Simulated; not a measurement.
Job for the program: R-RI-MP2/aug-cc-pVTZ on CH4 (SMILES C) with ghost functions, monomers drawn apart or pushed together. Files ending in .json are basis or fitting sets from the Basis Set Exchange.

Input:
```yaml
crystal:
  periodic: [false, false, false]
  atoms:
    - {symbol: C, position_ang: [0.01115426, -0.01386974, -0.44916871]}
    - {symbol: H, position_ang: [0.57465502, 0.14076704, 0.46940554]}
    - {symbol: H, position_ang: [0.58796746, 0.34760544, -1.29957537]}
    - {symbol: H, position_ang: [-0.19266256, -1.07662218, -0.57515471]}
    - {symbol: H, position_ang: [-0.93059133, 0.53087423, -0.39220906]}
basis:
  gaussian:
    orbitals: aug-cc-pVTZ
    fitting: {mean_field: def2-universal-JKFIT, correlation: aug-cc-pVTZ-RIFIT.json}
    ghost_atoms:
      - {symbol: C, position_ang: [-0.52338352, 0.02184567, 3.70514398]}
      - {symbol: C, position_ang: [0.50232833, 0.00714963, 4.54317833]}
      - {symbol: H, position_ang: [-0.91375045, -0.88767798, 3.26517907]}
      - {symbol: H, position_ang: [-1.01414899, 0.94472127, 3.42083013]}
      - {symbol: H, position_ang: [0.89323748, 0.91753528, 4.98141905]}
      - {symbol: H, position_ang: [0.99366813, -0.91601954, 4.82599550]}
magnetization: {spin_polarized: false}
correlation: {method: mp2, electrons: outside_noble_gas}
scf: {lower_state_search: off}
```

Program output:

```
WARN dft: RAYON_NUM_THREADS=2 ignored (pool sized by the plan → 2); use --threads N
Functional definition: HF
these checks for a lower state are left out or cut short: stability, starts, cluster_reference, orbital_swaps, neighbouring_geometries, increment
integrals: 0.30 GiB planned
369 factors; integrals over basis functions are off by at most 9.7e-1 eV
mean field: 0.52 GiB planned
mean field evaluation 1: about -1092.8185 eV, gradient 2.5e1 eV
mean field evaluation 2: about -1094.0507 eV, gradient 9.4e0 eV
mean field evaluation 4: about -1094.2672 eV, gradient 2.0e-1 eV
mean field evaluation 8: about -1094.2674 eV, gradient 1.2e-6 eV
mean field -1094.26736448 eV, -40.2135839237 hartree, gradient 1.2e-6 eV, S^2 0.000000; 0 other end points of the search recorded, 0 dependent functions left out
1 core orbitals not correlated
686 factors; their error is unknown
reference -1094.26736448 eV, -40.2135839237 hartree; 4, 4 occupied and 317, 317 virtual orbitals, 686 factors
second order -5.46594752 eV of doubles, -0.00000000 eV of singles
Total energy: -1099.73331200 eV, -40.4144537900 hartree
Checks for a lower state left out: stability, starts, cluster_reference, orbital_swaps, neighbouring_geometries, increment
```

The calculation finished and met its thresholds.

Cost: around 1.1 core-seconds (rough).
